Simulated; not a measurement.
Born–Oppenheimer molecular dynamics of H2S + H4N (8 atoms, charge 1, multiplicity 1). It starts from a relaxed structure.

Method: RKS B3LYP-D4/def2-SVP.

```json
{
 "ensemble": "NVE (velocity Verlet)",
 "time step": "0.5 fs",
 "steps asked": "100",
 "starting velocities drawn for": "700 K",
 "seed": "166062"
}
```

Frames 0.5 fs apart, positions in Å, forces in eV/Å.

Velocities at 40 fs (Å/ps):

```
N 2.52 0.72 0.26
H 7.89 -0.25 -8.29
H -18.94 13.07 -17.69
H 8.35 -22.74 -32.11
H -16.61 4.98 18.08
S -0.42 -0.28 0.15
H 4.49 6.32 39.97
H -6.79 -2.39 -8.21
```

```xyz
8
Properties=species:S:1:pos:R:3:forces:R:3 time_fs=40 energy_less_start_eV=0.279 T=344
N -0.188 -0.310 -1.425 -2.21 1.83 -0.24
H 0.692 -0.735 -1.685 0.63 -0.46 -0.18
H -0.457 0.461 -2.120 0.64 -1.04 0.91
H -0.127 0.127 -0.452 0.34 -0.40 -0.25
H -0.993 -0.978 -1.435 0.75 0.09 0.04
S 0.729 0.186 1.902 -0.60 -2.52 -0.80
H -0.471 -0.250 2.459 0.81 0.56 -0.20
H 0.684 1.404 2.311 -0.36 1.95 0.74
8
Properties=species:S:1:pos:R:3:forces:R:3 time_fs=40.5 energy_less_start_eV=0.297 T=321
N -0.186 -0.310 -1.425 -2.32 1.59 -1.02
H 0.697 -0.736 -1.689 0.42 -0.39 -0.16
H -0.466 0.466 -2.128 0.75 -1.25 1.14
H -0.123 0.115 -0.469 0.36 -0.09 0.29
H -1.000 -0.975 -1.426 0.92 0.16 0.00
S 0.729 0.186 1.902 -0.67 -2.51 -0.70
H -0.468 -0.246 2.479 0.87 0.55 -0.27
H 0.680 1.405 2.308 -0.33 1.94 0.72
8
Properties=species:S:1:pos:R:3:forces:R:3 time_fs=41 energy_less_start_eV=0.308 T=307
N -0.186 -0.309 -1.425 -2.26 1.22 -1.78
H 0.702 -0.738 -1.694 0.14 -0.29 -0.11
H -0.472 0.468 -2.133 0.82 -1.36 1.27
H -0.117 0.103 -0.484 0.39 0.26 0.90
H -1.006 -0.972 -1.417 1.03 0.19 -0.04
S 0.729 0.185 1.902 -0.72 -2.31 -0.56
H -0.463 -0.241 2.498 0.89 0.53 -0.32
H 0.676 1.411 2.306 -0.30 1.75 0.64
8
Properties=species:S:1:pos:R:3:forces:R:3 time_fs=41.5 energy_less_start_eV=0.309 T=305
N -0.185 -0.308 -1.425 -2.08 0.79 -2.44
H 0.708 -0.740 -1.699 -0.16 -0.18 -0.05
H -0.477 0.467 -2.135 0.85 -1.35 1.31
H -0.111 0.092 -0.498 0.43 0.59 1.51
H -1.008 -0.969 -1.408 1.07 0.18 -0.08
S 0.728 0.185 1.902 -0.73 -1.94 -0.40
H -0.455 -0.235 2.516 0.87 0.49 -0.34
H 0.670 1.421 2.306 -0.26 1.42 0.51
8
Properties=species:S:1:pos:R:3:forces:R:3 time_fs=42 energy_less_start_eV=0.300 T=318
N -0.186 -0.307 -1.426 -1.78 0.36 -2.91
H 0.714 -0.743 -1.704 -0.44 -0.07 0.01
H -0.480 0.463 -2.134 0.83 -1.25 1.26
H -0.103 0.082 -0.507 0.46 0.86 2.00
H -1.008 -0.965 -1.399 1.04 0.12 -0.12
S 0.728 0.184 1.902 -0.71 -1.46 -0.23
H -0.446 -0.227 2.534 0.82 0.43 -0.35
H 0.664 1.434 2.307 -0.21 1.00 0.35
8
Properties=species:S:1:pos:R:3:forces:R:3 time_fs=42.5 energy_less_start_eV=0.277 T=347
N -0.186 -0.306 -1.427 -1.40 -0.01 -3.04
H 0.719 -0.746 -1.709 -0.69 0.03 0.06
H -0.481 0.456 -2.130 0.77 -1.03 1.10
H -0.095 0.074 -0.513 0.48 1.03 2.27
H -1.006 -0.961 -1.391 0.94 0.02 -0.15
S 0.728 0.183 1.902 -0.66 -0.92 -0.07
H -0.434 -0.218 2.551 0.72 0.36 -0.33
H 0.658 1.450 2.309 -0.15 0.53 0.17
8
Properties=species:S:1:pos:R:3:forces:R:3 time_fs=43 energy_less_start_eV=0.243 T=390
N -0.187 -0.304 -1.429 -0.94 -0.31 -2.77
H 0.722 -0.748 -1.714 -0.88 0.11 0.09
H -0.480 0.446 -2.123 0.65 -0.71 0.84
H -0.085 0.068 -0.512 0.48 1.06 2.25
H -1.002 -0.956 -1.382 0.77 -0.12 -0.17
S 0.727 0.182 1.902 -0.58 -0.37 0.06
H -0.421 -0.209 2.567 0.59 0.28 -0.29
H 0.651 1.467 2.312 -0.09 0.06 0.00
8
Properties=species:S:1:pos:R:3:forces:R:3 time_fs=43.5 energy_less_start_eV=0.206 T=436
N -0.187 -0.303 -1.431 -0.40 -0.53 -2.09
H 0.722 -0.751 -1.719 -1.00 0.16 0.11
H -0.478 0.435 -2.114 0.49 -0.28 0.47
H -0.074 0.065 -0.507 0.44 0.96 1.94
H -0.995 -0.953 -1.375 0.56 -0.29 -0.18
S 0.727 0.181 1.902 -0.47 0.15 0.14
H -0.406 -0.199 2.582 0.42 0.19 -0.23
H 0.644 1.484 2.314 -0.03 -0.37 -0.16
8
Properties=species:S:1:pos:R:3:forces:R:3 time_fs=44 energy_less_start_eV=0.182 T=467
N -0.188 -0.302 -1.434 0.17 -0.72 -1.09
H 0.721 -0.753 -1.723 -1.04 0.18 0.10
H -0.474 0.423 -2.104 0.28 0.25 0.01
H -0.062 0.065 -0.496 0.36 0.78 1.42
H -0.987 -0.949 -1.367 0.32 -0.46 -0.19
S 0.726 0.180 1.902 -0.34 0.62 0.19
H -0.391 -0.188 2.596 0.24 0.09 -0.15
H 0.637 1.500 2.317 0.02 -0.74 -0.30
8
Properties=species:S:1:pos:R:3:forces:R:3 time_fs=44.5 energy_less_start_eV=0.180 T=469
N -0.189 -0.301 -1.437 0.73 -0.89 0.09
H 0.717 -0.755 -1.727 -1.00 0.17 0.08
H -0.470 0.411 -2.095 0.04 0.83 -0.51
H -0.050 0.066 -0.482 0.25 0.55 0.80
H -0.979 -0.947 -1.361 0.06 -0.63 -0.18
S 0.725 0.179 1.902 -0.19 1.02 0.19
H -0.375 -0.177 2.611 0.04 -0.02 -0.05
H 0.630 1.515 2.318 0.08 -1.03 -0.41
8
Properties=species:S:1:pos:R:3:forces:R:3 time_fs=45 energy_less_start_eV=0.203 T=440
N -0.190 -0.300 -1.440 1.21 -1.04 1.26
H 0.710 -0.756 -1.732 -0.88 0.13 0.04
H -0.466 0.402 -2.086 -0.21 1.39 -1.01
H -0.036 0.068 -0.467 0.12 0.32 0.17
H -0.970 -0.947 -1.354 -0.17 -0.77 -0.16
S 0.725 0.178 1.901 -0.04 1.34 0.15
H -0.358 -0.166 2.625 -0.16 -0.12 0.06
H 0.623 1.527 2.318 0.13 -1.26 -0.50
8
Properties=species:S:1:pos:R:3:forces:R:3 time_fs=45.5 energy_less_start_eV=0.242 T=392
N -0.190 -0.300 -1.442 1.54 -1.11 2.28
H 0.702 -0.757 -1.736 -0.69 0.06 -0.02
H -0.462 0.396 -2.079 -0.41 1.83 -1.40
H -0.023 0.071 -0.451 0.00 0.10 -0.38
H -0.962 -0.948 -1.348 -0.37 -0.86 -0.15
S 0.724 0.178 1.901 0.11 1.59 0.09
H -0.343 -0.156 2.639 -0.35 -0.21 0.16
H 0.617 1.536 2.317 0.18 -1.41 -0.57
```

Of the whole run (50 fs, mean temperature of the second half 334 K): The conserved energy stayed within 0.6 meV per atom of its start (net change 0.31 meV per atom), so the integration is sound. A run of 0.05 ps of so small a system gives no equilibrium averages.

Run time: 2.7 min on 1 thread of Arm Neoverse N1, on a shared host, peak memory 0.094 GiB.
